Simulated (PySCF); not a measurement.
Molecule: N-Cyanomethanimine (SMILES C=NC#N).

Bonds (- single, = double, # triple, : aromatic): C1=N2 1.273 Å, N2-C3 1.333 Å, C3#N4 1.163 Å. C1 carries H5, H6. H5 is cis to C3; H6 is trans to C3.

Spin–spin couplings on one PBE0-D3(BJ)/def2-SVP geometry, PySCF 2.14, gas phase, non-relativistic, equivalent pairs averaged; isotopes 13C, 1H, 15N; functional B3LYP.

Q: How do the couplings (Hz) change with the basis set? Times are CPU seconds on shared hosts with different chips, so compare them loosely. Far from the basis limit: 6-31G-J, pcJ-0, 6-31G*, def2-TZVP, cc-pVTZ.

A: 
| basis set | functions | 1J(C1,H6) | 1J(C1,H5) | 1J(C1,N2) | 1J(C3,N4) | 1J(N2,C3) | 2J(N2,H6) | 2J(H5,H6) | core-s |
| --- | --- | --- | --- | --- | --- | --- | --- | --- | --- |
| 6-31G-J | 56 | 206.4 | 180.3 | -4.8 | -4.2 | -2.5 | -15.9 | 15.9 | 3 |
| pcJ-0 | 58 | 170.5 | 155.3 | 3.1 | 12.0 | 5.0 | -12.6 | 15.3 | 3 |
| 6-31G* | 60 | 189.2 | 173.6 | -14.9 | -17.6 | -16.3 | -10.6 | 15.7 | 2.6 |
| pcJ-1 | 128 | 197.7 | 176.8 | -8.8 | -17.1 | -9.1 | -14.4 | 19.2 | 6.2 |
| def2-TZVP | 136 | 187.6 | 167.8 | -7.2 | -13.2 | -6.4 | -14.6 | 17.9 | 7 |
| cc-pVTZ | 148 | 177.9 | 158.3 | -11.6 | -44.4 | -8.4 | -13.0 | 18.1 | 8 |
| aug-cc-pVTZ-J | 224 | 200.5 | 180.0 | -7.9 | -15.1 | -7.3 | -15.3 | 20.9 | 17 |
| pcJ-2 | 252 | 198.3 | 177.7 | -7.6 | -15.5 | -7.2 | -15.1 | 20.8 | 20 |

The Fermi-contact term samples the wavefunction at the nucleus, which is why sets with added tight s functions (names with J) are made for couplings.

Hardware used for the timed runs behind this: one thread of Arm Neoverse V1 or Arm Neoverse V2. The machines were shared with other jobs.
